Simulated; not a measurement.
Input (CCSD(T)/aug-cc-pV(D+d)Z): A basis named .json is the Basis Set Exchange file of that set.

Input:
```yaml
crystal:
  periodic: [false, false, false]
  atoms:
    - {symbol: C, position_ang: [0.00394345, 0.00524516, 0.76725426]}
    - {symbol: Cl, position_ang: [-0.01752138, 1.48253369, -0.22626440]}
    - {symbol: Cl, position_ang: [0.01529894, -1.48548974, -0.20614288]}
    - {symbol: H, position_ang: [-0.89039947, -0.00050138, 1.37837936]}
    - {symbol: H, position_ang: [0.90452024, 0.01928333, 1.36901878]}
basis:
  gaussian:
    orbitals: aug-cc-pV_D+d_Z.json
total_charge: 1
magnetization: {spin_polarized: true, initial_magnetization: 1}
correlation: {method: ccsd_t, electrons: outside_noble_gas}
```

Output:

```
Functional definition: HF
integrals: 0.24 GiB planned
1006 factors; integrals over basis functions are off by at most 6.8e-4 eV
mean field: 0.47 GiB planned
mean field evaluation 1: about -26057.1866 eV, gradient 1.1e1 eV
mean field evaluation 2: about -26057.2416 eV, gradient 1.1e1 eV
mean field evaluation 4: about -26058.2100 eV, gradient 1.4e0 eV
mean field evaluation 8: about -26058.2486 eV, gradient 1.2e-1 eV
mean field evaluation 16: about -26058.2491 eV, gradient 3.2e-3 eV
mean field evaluation 32: about -26058.2696 eV, gradient 7.0e-1 eV
mean field evaluation 64: about -26058.9160 eV, gradient 2.5e-6 eV
mean field evaluation 96: about -26058.2491 eV, gradient 3.5e-4 eV
mean field evaluation 128: about -26057.6789 eV, gradient 2.0e-6 eV
mean field evaluation 160: about -26058.8841 eV, gradient 1.7e-1 eV
mean field evaluation 192: about -26057.9894 eV, gradient 1.9e0 eV
mean field evaluation 224: about -26058.7676 eV, gradient 2.7e0 eV
mean field evaluation 256: about -26056.9027 eV, gradient 1.1e1 eV
mean field evaluation 288: about -26058.8891 eV, gradient 3.9e-2 eV
mean field evaluation 320: about -26058.9023 eV, gradient 8.3e-1 eV
mean field evaluation 352: about -26058.8839 eV, gradient 8.8e-4 eV
mean field evaluation 384: about -26053.4126 eV, gradient 1.4e-3 eV
mean field evaluation 416: about -26057.8004 eV, gradient 4.2e-2 eV
mean field evaluation 448: about -26054.9915 eV, gradient 1.9e-2 eV
mean field evaluation 480: about -26057.6782 eV, gradient 2.3e-1 eV
mean field evaluation 512: about -26056.8667 eV, gradient 7.9e0 eV
mean field evaluation 544: about -26057.6373 eV, gradient 2.0e0 eV
mean field evaluation 576: about -26058.5907 eV, gradient 2.2e-2 eV
mean field evaluation 608: about -26057.6789 eV, gradient 4.8e-3 eV
mean field evaluation 640: about -26058.5814 eV, gradient 4.9e-1 eV
mean field evaluation 672: about -26058.5347 eV, gradient 4.8e-1 eV
mean field -26058.91597086 eV, -957.6474985613 hartree, gradient 2.8e-6 eV, S^2 0.760931; 19 other end points of the search recorded, 0 dependent functions left out
determinant -26058.91597086 eV, -957.6474985613 hartree, with singles and doubles -26071.42212236 eV, -958.1070911519 hartree
determinant -26058.88385904 eV, -957.6463184738 hartree, with singles and doubles -26071.39507200 eV, -958.1060970696 hartree
determinant -26058.59073186 eV, -957.6355462488 hartree, with singles and doubles -26071.47665207 eV, -958.1090950819 hartree
determinant -26058.24905969 eV, -957.6229900281 hartree, with singles and doubles -26071.49025783 eV, -958.1095950845 hartree
determinant -26057.80041986 eV, -957.6065028182 hartree, with singles and doubles -26070.86546248 eV, -958.0866342787 hartree
determinant -26057.67893186 eV, -957.6020382167 hartree, with singles and doubles -26070.85488315 eV, -958.0862454957 hartree
determinant -26058.91597086 eV, -957.6474985613 hartree, with singles and doubles -26071.43577406 eV, -958.1075928427 hartree
determinant -26058.88385904 eV, -957.6463184738 hartree, with singles and doubles -26071.40947902 eV, -958.1066265180 hartree
determinant -26058.59073186 eV, -957.6355462488 hartree, with singles and doubles -26071.49165328 eV, -958.1096463664 hartree
determinant -26058.91597086 eV, -957.6474985613 hartree, with singles and doubles -26071.50214266 eV, -958.1100318439 hartree
determinant -26058.88385904 eV, -957.6463184738 hartree, with singles and doubles -26071.46958102 eV, -958.1088352257 hartree
determinant -26058.59073186 eV, -957.6355462488 hartree, with singles and doubles -26071.49288561 eV, -958.1096916538 hartree
determinant -26058.24905969 eV, -957.6229900281 hartree, with singles and doubles -26071.49024207 eV, -958.1095945053 hartree
11 core orbitals not correlated
reference -26058.59073186 eV, -957.6355462488 hartree; 10, 9 occupied and 84, 85 virtual orbitals, 1006 factors
second order -11.78102811 eV of doubles, -0.00000000 eV of singles
coupled cluster: 0.60 GiB planned
cycle   1  -12.37841364 eV  change    -1.2e0 eV  update   8.4e-2
cycle   2  -12.84105158 eV  change   -4.6e-1 eV  update   3.1e-2
cycle   3  -12.90079946 eV  change   -6.0e-2 eV  update   1.4e-2
cycle   4  -12.90142668 eV  change   -6.3e-4 eV  update   6.8e-3
cycle   5  -12.90092138 eV  change    5.1e-4 eV  update   3.2e-3
cycle   6  -12.90160667 eV  change   -6.9e-4 eV  update   1.4e-3
cycle   7  -12.90218764 eV  change   -5.8e-4 eV  update   7.7e-4
cycle   8  -12.90218123 eV  change    6.4e-6 eV  update   3.6e-4
cycle   9  -12.90212760 eV  change    5.4e-5 eV  update   1.3e-4
cycle  10  -12.90215937 eV  change   -3.2e-5 eV  update   5.4e-5
cycle  11  -12.90216104 eV  change   -1.7e-6 eV  update   2.0e-5
cycle  12  -12.90215370 eV  change    7.3e-6 eV  update   7.3e-6
perturbative correction -0.50994510 eV, -0.0187401368 hartree
WARN: these amplitudes may be one of several solutions (largest doubles amplitude 0.04, level shift 1.87 eV)
Total energy: -26072.00283066 eV, -958.1284317887 hartree
```

This is the dichloromethane cation at the neutral molecule's geometry. The reference determinant (-26058.591 eV) is a saddle point of unrestricted Hartree–Fock, not the minimum (-26058.916 eV). The total is not the lowest CCSD(T) energy found for the cation: the determinant at -26058.249 eV, also a saddle point, gives -26072.067 eV.
